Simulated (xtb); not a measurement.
# GFN0-xTB run of CClO+ (SMILES [O+]#CCl)

Aim: the energy change on altering one bond length of CClO+ at GFN0-xTB, from 2 runs. 

Program for the calculation: xtb 6.7.1.

2 further runs of the same task are left out: 2 set aside as unsound or not needed.

### Step 1. The molecule

CClO+ has 3 atoms, charge +1, and is taken as a singlet. SMILES: `[O+]#CCl`. Geometry: relaxed at GFN2-xTB.

Bond lengths: O1–C2 1.122 Å, C2–Cl3 1.528 Å. Angles: O1–C2–Cl3 179.7°.

### Step 2. Energy and forces at GFN0-xTB

Contents of input.inp:

```
$chrg 1
$spin 0
$end
```

Contents of in.coord:

```
$coord angs
    -0.6773500     1.0279100    -0.2558800  O
    -0.0745600     0.1095000    -0.0285700  C
     0.7519100    -1.1374100     0.2844500  Cl
$end
```

Command:

```console
$ xtb in.coord --input input.inp --gfn0 --grad --json --parallel 1 > in.out
```

Standard output:

```text
* xtb version 6.7.1
   ID    Z sym.   atoms
    1    8 O      1
    2    6 C      2
    3   17 Cl     3

           -------------------------------------------------
          |                Calculation Setup                |
           -------------------------------------------------

          program call               : xtb in.coord --input input.inp --gfn0 --grad --json --parallel 1
          coordinate file            : in.coord
          omp threads                :                     1

########################################################################
[WARNING] Please study the warnings concerning your input carefully
-1- prog_main_parseArguments: The use of '--gfn0' is discouraged, please use '--gfn 0' next time
########################################################################

           -------------------------------------------------
          |                 G F N 0 - x T B                 |
           -------------------------------------------------

      * Hamiltonian:
        H0-scaling (s, p, d)           2.000000    2.486800    2.270000
        zeta-weighting                 1.000000
      * Dispersion:
        s8                             2.850000
        a1                             0.800000
        a2                             4.600000
        s9                             0.000000
      * Repulsion:
        kExp                           1.500000
        rExp                           1.000000
      * Coulomb:
        alpha                          0.000000
        third order                    atomic
        anisotropic                    false
      * Polar bond correction:
        rad-shift                      0.053700
        strength                      -0.012900
        en-exp                         3.484700
        en-scale                       0.509700

          ...................................................
          :                      SETUP                      :
          :.................................................:
          :  # basis functions                  18          :
          :  # atomic orbitals                  17          :
          :  # shells                            7          :
          :  # electrons                        16          :
          :  electronic temp.          300.0000000     K    :
          :  accuracy                    1.0000000          :
          :  -> integral cutoff          0.2500000E+02      :
          :  -> integral neglect         0.1000000E-07      :
          ...................................................
  Checking positiv definite overlap ...  done.

         #    Occupation            Energy/Eh            Energy/eV
      -------------------------------------------------------------
         1        2.0000           -0.9683731             -26.3508
         2        2.0000           -0.7118601             -19.3707
         3        2.0000           -0.5930830             -16.1386
         4        2.0000           -0.5227736             -14.2254
         5        2.0000           -0.5227735             -14.2254
         6        2.0000           -0.5008279             -13.6282
         7        2.0000           -0.4468023             -12.1581
         8        2.0000           -0.4468020             -12.1581 (HOMO)
         9                         -0.2399395              -6.5291 (LUMO)
        10                         -0.2399361              -6.5290
        11                         -0.1832505              -4.9865
        12                         -0.0656862              -1.7874
        13                         -0.0656862              -1.7874
       ...                                ...                  ...
        17                          1.0132172              27.5710
      -------------------------------------------------------------
                  HL-Gap            0.2068625 Eh            5.6290 eV
             Fermi-level            0.0000000 Eh            0.0000 eV

 EHT (total)                   0 d,  0 h,  0 min,  0.001 sec
 EHT setup                      ...        0 min,  0.000 sec (  4.701%)
 Coordination number            ...        0 min,  0.000 sec (  1.576%)
 EEQ model density              ...        0 min,  0.000 sec (  1.901%)
 D4 Dispersion                  ...        0 min,  0.000 sec ( 11.142%)
 Integral evaluation            ...        0 min,  0.000 sec ( 19.060%)
 Cholesky factorization         ...        0 min,  0.000 sec (  3.425%)
 Zeroth order Hamiltonian       ...        0 min,  0.000 sec ( 19.825%)
 Gradient calculation           ...        0 min,  0.000 sec ( 24.323%)

         :::::::::::::::::::::::::::::::::::::::::::::::::::::
         ::                     SUMMARY                     ::
         :::::::::::::::::::::::::::::::::::::::::::::::::::::
         :: total energy              -7.835609672757 Eh    ::
         :: gradient norm              0.069169380933 Eh/a0 ::
         :: HOMO-LUMO gap              5.629014428993 eV    ::
         ::.................................................::
         :: H0 energy                 -9.426590793803 Eh    ::
         :: repulsion energy           0.090771374857 Eh    ::
         :: electrostat energy         1.512398120773 Eh    ::
         :: -> Gsolv                   0.000000000000 Eh    ::
         ::    -> Gsasa                0.000000000000 Eh    ::
         ::    -> Gshift               0.000000000000 Eh    ::
         :: dispersion energy         -0.000359413890 Eh    ::
         :: short-range corr.         -0.011828960694 Eh    ::
         :: add. restraining           0.000000000000 Eh    ::
         :: total charge               1.000000000000 e     ::
         :::::::::::::::::::::::::::::::::::::::::::::::::::::

           -------------------------------------------------
          |                Property Printout                |
           -------------------------------------------------

    * Orbital Energies and Occupations

         #    Occupation            Energy/Eh            Energy/eV
      -------------------------------------------------------------
         1        2.0000           -0.9683731             -26.3508
         2        2.0000           -0.7118601             -19.3707
         3        2.0000           -0.5930830             -16.1386
         4        2.0000           -0.5227736             -14.2254
         5        2.0000           -0.5227735             -14.2254
         6        2.0000           -0.5008279             -13.6282
         7        2.0000           -0.4468023             -12.1581
         8        2.0000           -0.4468020             -12.1581 (HOMO)
         9                         -0.2399395              -6.5291 (LUMO)
        10                         -0.2399361              -6.5290
        11                         -0.1832505              -4.9865
        12                         -0.0656862              -1.7874
        13                         -0.0656862              -1.7874
        14                          0.0132542               0.3607
        15                          0.0132573               0.3607
        16                          0.3030614               8.2467
        17                          1.0132172              27.5710
      -------------------------------------------------------------
                  HL-Gap            0.2068625 Eh            5.6290 eV
             Fermi-level            0.0000000 Eh            0.0000 eV

     #   Z          covCN         q      C6AA      α(0)
     1   8          0.863    -0.012    15.221     5.235
     2   6          1.749     0.753    17.668     6.790
     3  17          0.901     0.260    89.947    14.498

 Mol. C6AA /au·bohr⁶  :        307.865695
 Mol. C8AA /au·bohr⁸  :      10239.192834
 Mol. α(0) /au        :         26.522899

Wiberg/Mayer (AO) data.
largest (>0.10) Wiberg bond orders for each atom

 ---------------------------------------------------------------------------
     #   Z sym  total        # sym  WBO       # sym  WBO       # sym  WBO
 ---------------------------------------------------------------------------
     1   8      2.716 --     2      2.392     3      0.324
     2   6      3.821 --     1      2.392     3      1.428
     3  17      1.752 --     2      1.428     1      0.324
 ---------------------------------------------------------------------------

Topologies differ in total number of bonds
Writing topology from bond orders to xtbtopo.mol

 dipole moment from electron density (au)
     X       Y       Z
   0.2972  -0.4535   0.1120  total (Debye):    1.407

           -------------------------------------------------
          | TOTAL ENERGY               -7.835609672757 Eh   |
          | GRADIENT NORM               0.069169380933 Eh/α |
          | HOMO-LUMO GAP               5.629014428993 eV   |
           -------------------------------------------------

------------------------------------------------------------------------
------------------------------------------------------------------------
 total:
 * wall-time:     0 d,  0 h,  0 min,  0.011 sec
 *  cpu-time:     0 d,  0 h,  0 min,  0.011 sec
 * ratio c/w:     0.999 speedup
 SCF:
 * wall-time:     0 d,  0 h,  0 min,  0.001 sec
 *  cpu-time:     0 d,  0 h,  0 min,  0.001 sec
 * ratio c/w:     0.998 speedup
```

Standard error:

```text
normal termination of xtb
```

Run time: 0.026 s. Hardware: 1 thread of Arm Neoverse N1, shared host.

### Step 3. The distorted shape

Contents of .CHRG:

```
1
```

Contents of .UHF:

```
0
```

Contents of input.xyz:

```xyz
3

O     -0.85819800     1.30345000    -0.32407700
C     -0.07456000     0.10950000    -0.02857000
Cl     0.75191000    -1.13741000     0.28445000
```

Command:

```console
$ xtb input.xyz --grad --gfn 0 --parallel 1 > run.log 2> xtb.err
```

Standard output:

```text
* xtb version 6.7.1
   ID    Z sym.   atoms
    1    8 O      1
    2    6 C      2
    3   17 Cl     3

           -------------------------------------------------
          |                Calculation Setup                |
           -------------------------------------------------

          program call               : xtb input.xyz --grad --gfn 0 --parallel 1
          coordinate file            : input.xyz
          omp threads                :                     1

           -------------------------------------------------
          |                 G F N 0 - x T B                 |
           -------------------------------------------------

      * Hamiltonian:
        H0-scaling (s, p, d)           2.000000    2.486800    2.270000
        zeta-weighting                 1.000000
      * Dispersion:
        s8                             2.850000
        a1                             0.800000
        a2                             4.600000
        s9                             0.000000
      * Repulsion:
        kExp                           1.500000
        rExp                           1.000000
      * Coulomb:
        alpha                          0.000000
        third order                    atomic
        anisotropic                    false
      * Polar bond correction:
        rad-shift                      0.053700
        strength                      -0.012900
        en-exp                         3.484700
        en-scale                       0.509700

          ...................................................
          :                      SETUP                      :
          :.................................................:
          :  # basis functions                  18          :
          :  # atomic orbitals                  17          :
          :  # shells                            7          :
          :  # electrons                        16          :
          :  electronic temp.          300.0000000     K    :
          :  accuracy                    1.0000000          :
          :  -> integral cutoff          0.2500000E+02      :
          :  -> integral neglect         0.1000000E-07      :
          ...................................................
  Checking positiv definite overlap ...  done.

         #    Occupation            Energy/Eh            Energy/eV
      -------------------------------------------------------------
         1        2.0000           -0.9684247             -26.3522
         2        2.0000           -0.6765405             -18.4096
         3        2.0000           -0.5958638             -16.2143
         4        2.0000           -0.5145995             -14.0030
         5        2.0000           -0.4989132             -13.5761
         6        2.0000           -0.4989130             -13.5761
         7        2.0000           -0.4401387             -11.9768
         8        2.0000           -0.4401386             -11.9768 (HOMO)
         9                         -0.3060359              -8.3277 (LUMO)
        10                         -0.3060328              -8.3276
        11                         -0.2320250              -6.3137
        12                         -0.0761776              -2.0729
        13                         -0.0657626              -1.7895
       ...                                ...                  ...
        17                          0.6764936              18.4083
      -------------------------------------------------------------
                  HL-Gap            0.1341028 Eh            3.6491 eV
             Fermi-level            0.0000000 Eh            0.0000 eV

 EHT (total)                   0 d,  0 h,  0 min,  0.001 sec
 EHT setup                      ...        0 min,  0.000 sec (  6.638%)
 Coordination number            ...        0 min,  0.000 sec (  1.909%)
 EEQ model density              ...        0 min,  0.000 sec (  1.935%)
 D4 Dispersion                  ...        0 min,  0.000 sec ( 10.993%)
 Integral evaluation            ...        0 min,  0.000 sec ( 16.759%)
 Cholesky factorization         ...        0 min,  0.000 sec (  3.936%)
 Zeroth order Hamiltonian       ...        0 min,  0.000 sec ( 20.078%)
 Gradient calculation           ...        0 min,  0.000 sec ( 27.512%)

         :::::::::::::::::::::::::::::::::::::::::::::::::::::
         ::                     SUMMARY                     ::
         :::::::::::::::::::::::::::::::::::::::::::::::::::::
         :: total energy              -7.728115441840 Eh    ::
         :: gradient norm              0.245433604046 Eh/a0 ::
         :: HOMO-LUMO gap              3.649122087858 eV    ::
         ::.................................................::
         :: H0 energy                 -9.267064071630 Eh    ::
         :: repulsion energy           0.031681488007 Eh    ::
         :: electrostat energy         1.511225559982 Eh    ::
         :: -> Gsolv                   0.000000000000 Eh    ::
         ::    -> Gsasa                0.000000000000 Eh    ::
         ::    -> Gshift               0.000000000000 Eh    ::
         :: dispersion energy         -0.000355239988 Eh    ::
         :: short-range corr.         -0.003603178211 Eh    ::
         :: add. restraining           0.000000000000 Eh    ::
         :: total charge               1.000000000000 e     ::
         :::::::::::::::::::::::::::::::::::::::::::::::::::::

           -------------------------------------------------
          |                Property Printout                |
           -------------------------------------------------

    * Orbital Energies and Occupations

         #    Occupation            Energy/Eh            Energy/eV
      -------------------------------------------------------------
         1        2.0000           -0.9684247             -26.3522
         2        2.0000           -0.6765405             -18.4096
         3        2.0000           -0.5958638             -16.2143
         4        2.0000           -0.5145995             -14.0030
         5        2.0000           -0.4989132             -13.5761
         6        2.0000           -0.4989130             -13.5761
         7        2.0000           -0.4401387             -11.9768
         8        2.0000           -0.4401386             -11.9768 (HOMO)
         9                         -0.3060359              -8.3277 (LUMO)
        10                         -0.3060328              -8.3276
        11                         -0.2320250              -6.3137
        12                         -0.0761776              -2.0729
        13                         -0.0657626              -1.7895
        14                         -0.0657626              -1.7895
        15                         -0.0051994              -0.1415
        16                         -0.0051962              -0.1414
        17                          0.6764936              18.4083
      -------------------------------------------------------------
                  HL-Gap            0.1341028 Eh            3.6491 eV
             Fermi-level            0.0000000 Eh            0.0000 eV

     #   Z          covCN         q      C6AA      α(0)
     1   8          0.844     0.094    13.870     4.997
     2   6          1.737     0.655    19.001     7.043
     3  17          0.894     0.251    90.168    14.515

 Mol. C6AA /au·bohr⁶  :        307.557688
 Mol. C8AA /au·bohr⁸  :      10263.908187
 Mol. α(0) /au        :         26.555742

Wiberg/Mayer (AO) data.
largest (>0.10) Wiberg bond orders for each atom

 ---------------------------------------------------------------------------
     #   Z sym  total        # sym  WBO       # sym  WBO       # sym  WBO
 ---------------------------------------------------------------------------
     1   8      1.960 --     2      1.648     3      0.312
     2   6      3.645 --     3      1.996     1      1.648
     3  17      2.308 --     2      1.996     1      0.312
 ---------------------------------------------------------------------------

Topologies differ in total number of bonds
Writing topology from bond orders to xtbtopo.mol

 dipole moment from electron density (au)
     X       Y       Z
   1.9119  -2.9023   0.7221  total (Debye):    9.022

           -------------------------------------------------
          | TOTAL ENERGY               -7.728115441840 Eh   |
          | GRADIENT NORM               0.245433604046 Eh/α |
          | HOMO-LUMO GAP               3.649122087858 eV   |
           -------------------------------------------------

------------------------------------------------------------------------
------------------------------------------------------------------------
 total:
 * wall-time:     0 d,  0 h,  0 min,  0.011 sec
 *  cpu-time:     0 d,  0 h,  0 min,  0.011 sec
 * ratio c/w:     1.000 speedup
 SCF:
 * wall-time:     0 d,  0 h,  0 min,  0.001 sec
 *  cpu-time:     0 d,  0 h,  0 min,  0.001 sec
 * ratio c/w:     0.999 speedup
```

Standard error:

```text
normal termination of xtb
```

Run time: 0.026 s. Hardware: 1 thread of Arm Neoverse N1, shared host.

### Step 4. Outcome

At GFN0-xTB:

| quantity | value |
| --- | --- |
| first shape: total energy | -7.83561 Eh |
| first shape: HOMO energy | -12.16 eV |
| first shape: LUMO energy | -6.53 eV |
| first shape: HOMO–LUMO gap | 5.63 eV |
| first shape: dispersion energy | -0.94 kJ/mol |
| first shape: largest force on an atom | 2.904 eV/Å |
| first shape: mean polarisability (D4 model) | 26.5 bohr³ |
| distorted shape: total energy | -7.72812 Eh |
| distorted shape: HOMO energy | -11.98 eV |
| distorted shape: LUMO energy | -8.33 eV |
| distorted shape: HOMO–LUMO gap | 3.65 eV |
| distorted shape: dispersion energy | -0.93 kJ/mol |
| distorted shape: largest force on an atom | 10.058 eV/Å |
| distorted shape: mean polarisability (D4 model) | 26.6 bohr³ |
| energy change with the O1–C2 bond stretched from 1.122 to 1.458 Å | 2.925 eV |

What this shows: With the O1–C2 bond stretched from 1.122 to 1.458 Å the energy rises by 2.93 eV (67 kcal/mol). The first shape isn't relaxed at this level, so the change isn't measured from a minimum. The largest force (first shape) is 2.90 eV/Å: the shape isn't a stationary point for this species at this level.
